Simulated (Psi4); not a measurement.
The Psi4 input:
```
memory 2 GB

molecule mol {
1 1
C     0.003763    0.162179   -1.249589
Cl   -0.001562    0.000183    0.619069
H     0.884064   -0.491403   -1.511094
H    -0.880087   -0.484781   -1.515547
}

set {
  basis aug-cc-pvdz
  reference rhf
}

energy('scf')
print_variables()
```

### Question
Give the total energy of this singlet CH2Cl+ cation at the level HF/aug-cc-pVDZ (Psi4). The pyramidal geometry is held as given, not relaxed for the cation, which is planar at its minimum.

### Answer
-498.058987 Ha

### Question
Give the nuclear repulsion energy at the level HF/aug-cc-pVDZ.

### Answer
42.3385 Eh
